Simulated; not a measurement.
## One elementary step

Start structure (C2H5FO2, singlet), relaxed at PBE0-D4/def2-TZVP:

| atom | x (Å) | y (Å) | z (Å) |
| --- | --- | --- | --- |
| H1 | -1.4355 | -0.8691 | -0.5714 |
| O2 | -0.6943 | -1.0013 | 0.0580 |
| C3 | 0.0824 | 0.0672 | 0.0232 |
| C4 | 1.2491 | -0.0216 | 0.9449 |
| O5 | -0.1388 | 1.0281 | -0.6947 |
| H6 | -1.4424 | 0.7419 | -1.5034 |
| F7 | -2.2136 | 0.2303 | -1.7852 |
| H8 | 1.8465 | 0.8831 | 0.8749 |
| H9 | 1.8515 | -0.8945 | 0.6859 |
| H10 | 0.8951 | -0.1643 | 1.9677 |

The step: C₂H₄O₂ (CC(=O)O) + HF → C₂H₄O₂ (CC(=O)O) + HF; bonds formed: H1–F7, O5–H6; bonds broken: H1–O2, H6–F7. Computed with an electronic-structure code (basis: def2-TZVPP and def2-QZVPP); correlated methods freeze the cores. Extrapolation: Hartree–Fock as exp(−7.88 √X), correlation as X^−2.97. Energies below are by CCSD(T) at an estimated basis limit (MP2 extrapolated from triple and quadruple zeta, plus CCSD(T) − MP2 in triple zeta).

**Question.** What are the electronic barrier and the energy of the step, from the start structure to the end structure? (To be estimated.)

**Answer.** By the calculation: Barrier 9.48 kcal/mol; step energy 0.00 kcal/mol (both ends alike: a degenerate step); reverse barrier, their difference, 9.48 kcal/mol. Barrier and step energy count from the start structure, the reverse barrier from the end structure.

The saddle point: One imaginary mode of 998i cm⁻¹.
```tsv
pair	start (Å)	saddle (Å)	end (Å)
H1–F7	1.81	1.25	0.97
O5–H6	1.56	1.12	0.98
H1–O2	0.98	1.12	1.56
H6–F7	0.97	1.25	1.81
```

Zero-point energy (harmonic, PBE0-D4): ZPE is 47.25 kcal/mol at the start and 44.70 kcal/mol at the saddle, so the barrier goes from 9.48 to 6.93 kcal/mol.

The T1 diagnostic stays at or below 0.016.

For scale, one of the runs: CCSD(T)/def2-TZVPP, 225 basis functions, launched by `dft run in.yaml --threads 4 --pin off --events-out ev --progress --plain --max-ram 9574MiB`. Time: 2.1 min of wall clock on 4 CPU threads of an Arm Neoverse V1; the host was shared. Peak host memory: 4.1 GiB.
